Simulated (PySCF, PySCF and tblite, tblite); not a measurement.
# C₄H₇N: a scan of pyramidal angle, part 3 of 4

PySCF and tblite. Atoms count from 0. Earlier steps stand in the parts before.

## (16) Couplings, coordinate held at 41: B3LYP/pcJ-1+6-31G*

What the job is given:

```
{"job": {"kind": "j", "xc": "B3LYP", "basis": {"default": "6-31G*", "H": "pcJ-1", "N": "pcJ-1"}, "nuclei": ["H", "N"], "every": 1, "pop": false}, "charge": 0, "multiplicity": 1}
C      0.113218     0.411790     0.898935
N      1.326432    -0.111750     0.301747
C      2.456061     0.753013     0.362934
C      3.244177    -0.070290     1.054643
C      2.107663    -1.043869     1.171472
H     -0.646218    -0.370603     0.907506
H      0.266193     0.771149     1.924211
H     -0.247213     1.239528     0.288334
H      2.535388     1.718716    -0.101470
H      4.274168    -0.104695     1.343820
H      1.685356    -1.158117     2.169315
H      2.248322    -2.023833     0.713769
```

Standard output:

```text
coarse grid: 9752 points
cycle   1  E = -211.3070841407  dE =  6.743e-01  |g| = 3.616e-01  |ddm| = 2.969e+00
cycle   2  E = -211.3022186494  dE =  4.865e-03  |g| = 3.921e-01  |ddm| = 8.119e-01
cycle   3  E = -211.3424173281  dE = -4.020e-02  |g| = 6.375e-02  |ddm| = 4.377e-01
cycle   4  E = -211.3430607071  dE = -6.434e-04  |g| = 3.432e-02  |ddm| = 7.570e-02
cycle   5  E = -211.3433431255  dE = -2.824e-04  |g| = 9.253e-03  |ddm| = 3.418e-02
cycle   6  E = -211.3433587282  dE = -1.560e-05  |g| = 4.735e-03  |ddm| = 1.059e-02
cycle   7  E = -211.3433633462  dE = -4.618e-06  |g| = 4.102e-04  |ddm| = 3.543e-03
final grid: 93432 points
cycle   8  E = -211.3190332517  dE = -3.276e-05  |g| = 6.218e-03  |ddm| = 2.045e-02
cycle   9  E = -211.3190302519  dE =  3.000e-06  |g| = 7.096e-03  |ddm| = 1.252e-02
cycle  10  E = -211.3190433728  dE = -1.312e-05  |g| = 6.577e-04  |ddm| = 6.852e-03
cycle  11  E = -211.3190434353  dE = -6.249e-08  |g| = 4.169e-04  |ddm| = 8.685e-04
cycle  12  E = -211.3190434776  dE = -4.230e-08  |g| = 7.064e-05  |ddm| = 3.856e-04
cycle  13  E = -211.3190434787  dE = -1.105e-09  |g| = 1.889e-05  |ddm| = 7.459e-05
cycle  14  E = -211.3190434788  dE = -8.555e-11  |g| = 2.580e-06  |ddm| = 1.757e-05
converged SCF energy = -211.3190434788

Indirect spin-spin couplings (Hz)
  i      j    bonds     total        FC       PSO       DSO        SD
  1 N    5 H    2     -2.792    -2.740    -0.066     0.033    -0.019
  1 N    6 H    2     -0.059     0.033    -0.206     0.081     0.034
  1 N    7 H    2     -1.879    -1.767    -0.126     0.034    -0.020
  1 N    8 H    2     -6.113    -6.335     0.126     0.151    -0.055
  1 N    9 H    3     -2.805    -2.903    -0.127     0.264    -0.039
  1 N   10 H    2     -0.341     0.117    -0.444     0.073    -0.087
  1 N   11 H    2     -1.371    -1.211    -0.183     0.043    -0.020
  5 H    6 H    2    -10.207    -9.552     1.861    -2.516         -
  5 H    7 H    2    -14.959   -14.275     1.934    -2.618         -
  5 H    8 H    4     -1.019    -0.525     1.425    -1.920         -
  5 H   10 H    4      0.317     0.218    -0.263     0.362         -
  5 H   11 H    4      0.606     0.765     0.404    -0.563         -
  6 H    7 H    2    -11.866   -11.220     1.841    -2.487         -
  6 H    9 H    5      0.318     0.693     0.725    -1.100         -
  6 H   10 H    4      0.195    -0.271    -1.126     1.593         -
  6 H   11 H    4     -0.695    -0.238     1.246    -1.703         -
  7 H    9 H    5     -0.201     0.283     1.127    -1.610         -
  8 H    9 H    3      1.210     2.056     1.009    -1.855         -
  8 H   10 H    4     -2.890    -2.110     1.561    -2.341         -
  8 H   11 H    4     -0.957    -0.177     1.624    -2.404         -
  9 H   10 H    3      0.933     1.502     1.057    -1.625         -
  9 H   11 H    3      1.024     1.481     0.964    -1.421         -
 10 H   11 H    2    -14.020   -13.461     1.848    -2.407         -
```

It took 8.1 s on 1 thread of Intel Xeon 6975P-C, shared host; peak memory 0.72 GiB.

This run: HOMO -5.69 eV, LUMO 0.67 eV; dipole 0.95 D.

## (17) Couplings, coordinate held at -24.2: B3LYP/pcJ-1+6-31G*

What the job is given:

```
{"job": {"kind": "j", "xc": "B3LYP", "basis": {"default": "6-31G*", "H": "pcJ-1", "N": "pcJ-1"}, "nuclei": ["H", "N"], "every": 1, "pop": false}, "charge": 0, "multiplicity": 1}
C      0.015743     0.401794     0.824862
N      1.410060     0.308792     1.124177
C      2.510495     0.764777     0.407878
C      3.319930    -0.251625     0.750101
C      2.168866    -0.893043     1.490793
H     -0.304159    -0.281676     0.022599
H     -0.560552     0.171937     1.723025
H     -0.207993     1.422752     0.516607
H      2.575020     1.673304    -0.161850
H      4.360627    -0.478849     0.678294
H      2.278721    -1.019491     2.567986
H      1.780119    -1.808894     1.043487
```

Standard output:

```text
coarse grid: 9752 points
cycle   1  E = -211.2996824933  dE =  7.302e-01  |g| = 3.833e-01  |ddm| = 3.014e+00
cycle   2  E = -211.2848335102  dE =  1.485e-02  |g| = 4.532e-01  |ddm| = 9.094e-01
cycle   3  E = -211.3387159546  dE = -5.388e-02  |g| = 8.466e-02  |ddm| = 5.228e-01
cycle   4  E = -211.3401408634  dE = -1.425e-03  |g| = 4.267e-02  |ddm| = 1.117e-01
cycle   5  E = -211.3405748916  dE = -4.340e-04  |g| = 1.220e-02  |ddm| = 4.399e-02
cycle   6  E = -211.3406023754  dE = -2.748e-05  |g| = 3.690e-03  |ddm| = 1.052e-02
cycle   7  E = -211.3406049584  dE = -2.583e-06  |g| = 5.026e-04  |ddm| = 2.839e-03
final grid: 93432 points
cycle   8  E = -211.3157409090  dE = -3.133e-05  |g| = 6.003e-03  |ddm| = 1.832e-02
cycle   9  E = -211.3157384506  dE =  2.458e-06  |g| = 6.726e-03  |ddm| = 1.262e-02
cycle  10  E = -211.3157503432  dE = -1.189e-05  |g| = 7.463e-04  |ddm| = 6.939e-03
cycle  11  E = -211.3157504301  dE = -8.695e-08  |g| = 3.907e-04  |ddm| = 8.852e-04
cycle  12  E = -211.3157504636  dE = -3.350e-08  |g| = 8.627e-05  |ddm| = 3.608e-04
cycle  13  E = -211.3157504654  dE = -1.755e-09  |g| = 1.899e-05  |ddm| = 8.552e-05
cycle  14  E = -211.3157504655  dE = -8.220e-11  |g| = 5.446e-06  |ddm| = 1.959e-05
converged SCF energy = -211.3157504655

Indirect spin-spin couplings (Hz)
  i      j    bonds     total        FC       PSO       DSO        SD
  1 N    5 H    2      0.945     1.032    -0.162     0.065     0.010
  1 N    6 H    2     -1.579    -1.537    -0.048     0.025    -0.019
  1 N    7 H    2     -0.075     0.061    -0.131     0.026    -0.030
  1 N    8 H    2     -4.591    -4.904     0.183     0.156    -0.026
  1 N    9 H    3     -5.644    -5.641    -0.198     0.263    -0.068
  1 N   10 H    2      0.183     0.313    -0.162     0.046    -0.014
  1 N   11 H    2      0.775     1.112    -0.340     0.063    -0.059
  5 H    6 H    2     -9.984    -9.341     1.907    -2.550         -
  5 H    7 H    2    -12.833   -12.187     1.898    -2.544         -
  5 H    8 H    4      0.211     0.456     0.692    -0.937         -
  5 H    9 H    5     -1.495    -1.074     0.937    -1.358         -
  5 H   10 H    4     -0.381    -0.007     1.096    -1.470         -
  5 H   11 H    4      0.246     0.010    -0.604     0.839         -
  6 H    7 H    2    -15.468   -14.766     1.951    -2.653         -
  6 H    8 H    4     -0.880    -0.441     1.335    -1.774         -
  6 H    9 H    5     -0.248     0.176     1.177    -1.601         -
  6 H   11 H    4     -0.179    -0.088     0.259    -0.350         -
  7 H    8 H    4      0.216     0.062    -0.364     0.518         -
  7 H    9 H    5     -0.533    -0.078     1.103    -1.558         -
  7 H   10 H    4     -0.703    -0.310     1.371    -1.764         -
  7 H   11 H    4     -0.990    -0.548     1.339    -1.781         -
  8 H    9 H    3      1.273     2.118     1.030    -1.875         -
  8 H   10 H    4     -1.205    -0.425     1.637    -2.417         -
  8 H   11 H    4     -2.747    -1.971     1.550    -2.326         -
  9 H   10 H    3      0.862     1.311     0.944    -1.393         -
  9 H   11 H    3      0.766     1.354     1.085    -1.673         -
 10 H   11 H    2    -13.428   -12.868     1.896    -2.456         -
```

Wall time 8 s (1 thread of Intel Xeon 6975P-C, shared host); peak memory 0.79 GiB.

Key values: HOMO -4.93 eV, LUMO 0.95 eV; dipole 0.77 D.

## (18) Couplings, coordinate held at 24.2: B3LYP/pcJ-1+6-31G*

What the job is given:

```
{"job": {"kind": "j", "xc": "B3LYP", "basis": {"default": "6-31G*", "H": "pcJ-1", "N": "pcJ-1"}, "nuclei": ["H", "N"], "every": 1, "pop": false}, "charge": 0, "multiplicity": 1}
C      0.019085     0.417194     0.874798
N      1.360282     0.018229     0.583773
C      2.509571     0.787579     0.447431
C      3.341981    -0.125824     0.974774
C      2.154727    -1.017601     1.255443
H     -0.642625    -0.440193     0.743158
H     -0.111694     0.803536     1.897756
H     -0.272781     1.198973     0.173538
H      2.577243     1.765550     0.008671
H      4.397293    -0.269905     1.044613
H      1.902735    -1.146242     2.308538
H      2.126769    -1.979708     0.743544
```

Standard output:

```text
coarse grid: 9752 points
cycle   1  E = -211.2997036490  dE =  7.305e-01  |g| = 3.829e-01  |ddm| = 3.014e+00
cycle   2  E = -211.2849899249  dE =  1.471e-02  |g| = 4.524e-01  |ddm| = 9.091e-01
cycle   3  E = -211.3386790881  dE = -5.369e-02  |g| = 8.431e-02  |ddm| = 5.222e-01
cycle   4  E = -211.3400877885  dE = -1.409e-03  |g| = 4.267e-02  |ddm| = 1.113e-01
cycle   5  E = -211.3405223797  dE = -4.346e-04  |g| = 1.216e-02  |ddm| = 4.394e-02
cycle   6  E = -211.3405496179  dE = -2.724e-05  |g| = 3.699e-03  |ddm| = 1.050e-02
cycle   7  E = -211.3405522105  dE = -2.593e-06  |g| = 5.035e-04  |ddm| = 2.833e-03
final grid: 93432 points
cycle   8  E = -211.3158493232  dE = -3.236e-05  |g| = 5.986e-03  |ddm| = 2.212e-02
cycle   9  E = -211.3158469878  dE =  2.335e-06  |g| = 6.681e-03  |ddm| = 1.239e-02
cycle  10  E = -211.3158587495  dE = -1.176e-05  |g| = 6.538e-04  |ddm| = 6.801e-03
cycle  11  E = -211.3158588070  dE = -5.749e-08  |g| = 3.966e-04  |ddm| = 8.181e-04
cycle  12  E = -211.3158588415  dE = -3.446e-08  |g| = 8.581e-05  |ddm| = 3.673e-04
cycle  13  E = -211.3158588432  dE = -1.750e-09  |g| = 1.972e-05  |ddm| = 8.743e-05
cycle  14  E = -211.3158588433  dE = -8.760e-11  |g| = 5.504e-06  |ddm| = 2.030e-05
converged SCF energy = -211.3158588433

Indirect spin-spin couplings (Hz)
  i      j    bonds     total        FC       PSO       DSO        SD
  1 N    5 H    2     -1.093    -1.032    -0.062     0.024    -0.023
  1 N    6 H    2      0.936     1.018    -0.161     0.067     0.012
  1 N    7 H    2     -0.455    -0.334    -0.118     0.025    -0.028
  1 N    8 H    2     -4.564    -4.880     0.186     0.156    -0.025
  1 N    9 H    3     -5.601    -5.599    -0.197     0.263    -0.068
  1 N   10 H    2      0.786     1.120    -0.337     0.062    -0.058
  1 N   11 H    2      0.162     0.293    -0.164     0.046    -0.014
  5 H    6 H    2    -10.412    -9.767     1.906    -2.551         -
  5 H    7 H    2    -15.515   -14.807     1.954    -2.663         -
  5 H    8 H    4     -0.928    -0.474     1.374    -1.827         -
  5 H    9 H    5     -0.276     0.148     1.174    -1.599         -
  5 H   10 H    4     -0.156    -0.111     0.134    -0.180         -
  6 H    7 H    2    -12.329   -11.687     1.900    -2.542         -
  6 H    8 H    4      0.222     0.435     0.603    -0.816         -
  6 H    9 H    5     -1.462    -1.041     0.935    -1.357         -
  6 H   10 H    4      0.227     0.032    -0.505     0.700         -
  6 H   11 H    4     -0.418    -0.028     1.159    -1.549         -
  7 H    8 H    4      0.241     0.111    -0.307     0.437         -
  7 H    9 H    5     -0.513    -0.059     1.113    -1.566         -
  7 H   10 H    4     -1.022    -0.572     1.365    -1.815         -
  7 H   11 H    4     -0.691    -0.313     1.323    -1.702         -
  8 H    9 H    3      1.254     2.099     1.034    -1.879         -
  8 H   10 H    4     -2.714    -1.937     1.554    -2.330         -
  8 H   11 H    4     -1.264    -0.483     1.636    -2.416         -
  9 H   10 H    3      0.740     1.332     1.095    -1.688         -
  9 H   11 H    3      0.877     1.323     0.937    -1.383         -
 10 H   11 H    2    -13.461   -12.901     1.897    -2.457         -
```

It took 8.2 s on 1 thread of Intel Xeon 6975P-C, shared host; peak memory 0.72 GiB.

Key values: HOMO -4.94 eV, LUMO 0.95 eV; dipole 0.77 D.

## (19) Couplings, coordinate held at -33.4: B3LYP/pcJ-1+6-31G*

What the job is given:

```
{"job": {"kind": "j", "xc": "B3LYP", "basis": {"default": "6-31G*", "H": "pcJ-1", "N": "pcJ-1"}, "nuclei": ["H", "N"], "every": 1, "pop": false}, "charge": 0, "multiplicity": 1}
C      0.052452     0.390906     0.814741
N      1.422062     0.392222     1.253311
C      2.492363     0.778034     0.430253
C      3.271357    -0.274185     0.712408
C      2.155214    -0.860738     1.538340
H     -0.124568    -0.263812    -0.050793
H     -0.585018     0.064530     1.637075
H     -0.224369     1.408396     0.540082
H      2.558060     1.681989    -0.146526
H      4.290625    -0.554279     0.553029
H      2.346350    -1.008511     2.601631
H      1.679739    -1.746557     1.116335
```

Standard output:

```text
coarse grid: 9752 points
cycle   1  E = -211.3051344592  dE =  7.023e-01  |g| = 3.718e-01  |ddm| = 2.991e+00
cycle   2  E = -211.2961707115  dE =  8.964e-03  |g| = 4.198e-01  |ddm| = 8.578e-01
cycle   3  E = -211.3422745880  dE = -4.610e-02  |g| = 7.120e-02  |ddm| = 4.756e-01
cycle   4  E = -211.3431381663  dE = -8.636e-04  |g| = 3.956e-02  |ddm| = 9.233e-02
cycle   5  E = -211.3435220169  dE = -3.839e-04  |g| = 1.113e-02  |ddm| = 4.102e-02
cycle   6  E = -211.3435450117  dE = -2.299e-05  |g| = 4.368e-03  |ddm| = 1.099e-02
cycle   7  E = -211.3435487147  dE = -3.703e-06  |g| = 4.447e-04  |ddm| = 3.200e-03
final grid: 93432 points
cycle   8  E = -211.3191277970  dE = -3.120e-05  |g| = 6.240e-03  |ddm| = 1.807e-02
cycle   9  E = -211.3191250096  dE =  2.787e-06  |g| = 7.030e-03  |ddm| = 1.285e-02
cycle  10  E = -211.3191379726  dE = -1.296e-05  |g| = 7.867e-04  |ddm| = 7.089e-03
cycle  11  E = -211.3191380775  dE = -1.049e-07  |g| = 3.994e-04  |ddm| = 9.457e-04
cycle  12  E = -211.3191381146  dE = -3.709e-08  |g| = 7.011e-05  |ddm| = 3.640e-04
cycle  13  E = -211.3191381157  dE = -1.090e-09  |g| = 2.079e-05  |ddm| = 7.297e-05
cycle  14  E = -211.3191381158  dE = -9.766e-11  |g| = 4.834e-06  |ddm| = 2.022e-05
converged SCF energy = -211.3191381158

Indirect spin-spin couplings (Hz)
  i      j    bonds     total        FC       PSO       DSO        SD
  1 N    5 H    2      0.486     0.574    -0.181     0.073     0.019
  1 N    6 H    2     -2.175    -2.127    -0.057     0.028    -0.019
  1 N    7 H    2     -1.171    -1.054    -0.120     0.028    -0.024
  1 N    8 H    2     -5.418    -5.693     0.161     0.154    -0.039
  1 N    9 H    3     -4.004    -4.046    -0.165     0.263    -0.055
  1 N   10 H    2     -0.658    -0.525    -0.162     0.044    -0.015
  1 N   11 H    2      0.221     0.620    -0.390     0.067    -0.076
  5 H    6 H    2    -10.154    -9.499     1.895    -2.550         -
  5 H    7 H    2    -12.266   -11.622     1.874    -2.518         -
  5 H    9 H    5     -0.478    -0.072     0.849    -1.255         -
  5 H   10 H    4     -0.551    -0.135     1.189    -1.604         -
  5 H   11 H    4      0.235    -0.097    -0.826     1.158         -
  6 H    7 H    2    -15.317   -14.619     1.948    -2.646         -
  6 H    8 H    4     -1.029    -0.561     1.396    -1.864         -
  6 H   10 H    4      0.225     0.315     0.227    -0.317         -
  7 H    8 H    4      0.182     0.046    -0.318     0.454         -
  7 H    9 H    5     -0.324     0.142     1.125    -1.591         -
  7 H   10 H    4     -0.438    -0.034     1.425    -1.829         -
  7 H   11 H    4     -0.648    -0.189     1.324    -1.783         -
  8 H    9 H    3      1.201     2.046     1.022    -1.868         -
  8 H   10 H    4     -0.967    -0.187     1.640    -2.420         -
  8 H   11 H    4     -2.936    -2.163     1.545    -2.318         -
  9 H   10 H    3      0.925     1.373     0.946    -1.393         -
  9 H   11 H    3      0.845     1.434     1.082    -1.671         -
 10 H   11 H    2    -13.547   -12.981     1.878    -2.444         -
```

It took 8.1 s on 1 thread of Intel Xeon 6975P-C, shared host; peak memory 0.71 GiB.

In short: HOMO -5.28 eV, LUMO 0.79 eV; dipole 0.76 D.

## (20) Couplings, coordinate held at -12.4: B3LYP/pcJ-1+6-31G*

What the job is given:

```
{"job": {"kind": "j", "xc": "B3LYP", "basis": {"default": "6-31G*", "H": "pcJ-1", "N": "pcJ-1"}, "nuclei": ["H", "N"], "every": 1, "pop": false}, "charge": 0, "multiplicity": 1}
C     -0.006787     0.411383     0.831291
N      1.393473     0.216632     0.986810
C      2.517736     0.742749     0.382956
C      3.351876    -0.230219     0.794372
C      2.179351    -0.920577     1.459139
H     -0.450990    -0.236340     0.058719
H     -0.515496     0.210163     1.777339
H     -0.187812     1.449413     0.551879
H      2.574792     1.651741    -0.186718
H      4.401158    -0.419041     0.777543
H      2.213427    -1.003047     2.546062
H      1.881730    -1.873866     1.020251
```

Standard output:

```text
coarse grid: 9752 points
cycle   1  E = -211.2933862076  dE =  7.542e-01  |g| = 3.943e-01  |ddm| = 3.032e+00
cycle   2  E = -211.2721505795  dE =  2.124e-02  |g| = 4.858e-01  |ddm| = 9.454e-01
cycle   3  E = -211.3343452424  dE = -6.219e-02  |g| = 9.723e-02  |ddm| = 5.600e-01
cycle   4  E = -211.3364309964  dE = -2.086e-03  |g| = 4.175e-02  |ddm| = 1.245e-01
cycle   5  E = -211.3368260655  dE = -3.951e-04  |g| = 1.284e-02  |ddm| = 4.233e-02
cycle   6  E = -211.3368574353  dE = -3.137e-05  |g| = 3.028e-03  |ddm| = 1.011e-02
cycle   7  E = -211.3368591412  dE = -1.706e-06  |g| = 5.545e-04  |ddm| = 2.489e-03
final grid: 93432 points
cycle   8  E = -211.3114973891  dE = -3.239e-05  |g| = 5.983e-03  |ddm| = 2.003e-02
cycle   9  E = -211.3114947024  dE =  2.687e-06  |g| = 6.791e-03  |ddm| = 1.258e-02
cycle  10  E = -211.3115067373  dE = -1.203e-05  |g| = 8.832e-04  |ddm| = 7.069e-03
cycle  11  E = -211.3115068726  dE = -1.353e-07  |g| = 3.802e-04  |ddm| = 9.687e-04
cycle  12  E = -211.3115069034  dE = -3.084e-08  |g| = 1.021e-04  |ddm| = 3.666e-04
cycle  13  E = -211.3115069060  dE = -2.508e-09  |g| = 1.817e-05  |ddm| = 9.737e-05
cycle  14  E = -211.3115069060  dE = -7.259e-11  |g| = 5.991e-06  |ddm| = 1.924e-05
converged SCF energy = -211.3115069060

Indirect spin-spin couplings (Hz)
  i      j    bonds     total        FC       PSO       DSO        SD
  1 N    5 H    2      0.795     0.863    -0.134     0.057     0.008
  1 N    6 H    2     -0.321    -0.255    -0.070     0.029    -0.024
  1 N    7 H    2      0.742     0.891    -0.140     0.024    -0.034
  1 N    8 H    2     -3.672    -4.010     0.197     0.156    -0.015
  1 N    9 H    3     -7.683    -7.643    -0.222     0.264    -0.083
  1 N   10 H    2      0.950     1.104    -0.186     0.048    -0.016
  1 N   11 H    2      1.248     1.512    -0.283     0.058    -0.038
  5 H    6 H    2    -10.050    -9.420     1.920    -2.549         -
  5 H    7 H    2    -13.072   -12.429     1.913    -2.557         -
  5 H    8 H    4      0.289     0.549     0.757    -1.017         -
  5 H    9 H    5     -2.383    -1.956     1.004    -1.431         -
  5 H   10 H    4     -0.278     0.077     1.061    -1.415         -
  5 H   11 H    4      0.163     0.059    -0.285     0.389         -
  6 H    7 H    2    -15.701   -15.004     1.939    -2.635         -
  6 H    8 H    4     -0.654    -0.227     1.291    -1.719         -
  6 H    9 H    5     -0.907    -0.488     1.135    -1.554         -
  6 H   11 H    4     -0.189    -0.047     0.400    -0.543         -
  7 H    8 H    4      0.230     0.067    -0.396     0.560         -
  7 H    9 H    5     -0.768    -0.318     1.082    -1.532         -
  7 H   10 H    4     -0.820    -0.443     1.268    -1.644         -
  7 H   11 H    4     -1.195    -0.753     1.391    -1.832         -
  8 H    9 H    3      1.399     2.244     1.037    -1.882         -
  8 H   10 H    4     -1.637    -0.854     1.616    -2.400         -
  8 H   11 H    4     -2.330    -1.547     1.571    -2.353         -
  9 H   10 H    3      0.799     1.269     0.965    -1.436         -
  9 H   11 H    3      0.697     1.261     1.070    -1.634         -
 10 H   11 H    2    -13.347   -12.797     1.912    -2.462         -
```

Wall time 8.1 s (1 thread of Intel Xeon 6975P-C, shared host); peak memory 0.79 GiB.

In short: HOMO -4.67 eV, LUMO 1.14 eV; dipole 0.91 D.

[end of part 3 of 4]
